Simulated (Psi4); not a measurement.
Pair of molecules, SMILES O with SMILES O (the first has 3 atoms); geometry from B3LYP-D3(BJ)/def2-TZVP, rigid monomers moved along the line of their centres of mass till O1···H5 is 1.74 Å.
(charge 0, multiplicity 1):
```
atom    x (Å)    y (Å)   z (Å)
----  -------  -------  ------
O     -0.0923   0.2460  0.6045
H      0.7779   0.2731  0.1918
H     -0.5507  -0.4981  0.1986
O      0.2490  -0.3335  3.2231
H      0.0888  -0.0575  2.3064
H     -0.1466   0.3519  3.7692
```

All values below come from SAPT0/jun-cc-pV(D+d)Z in Psi4.

### Question
Which attractive term is largest, and how does the interaction split up?

### Answer
electrostatics -13.17, exchange 15.21, induction -4.30, dispersion -2.14, total -4.40 kcal/mol; the largest attraction is electrostatics.
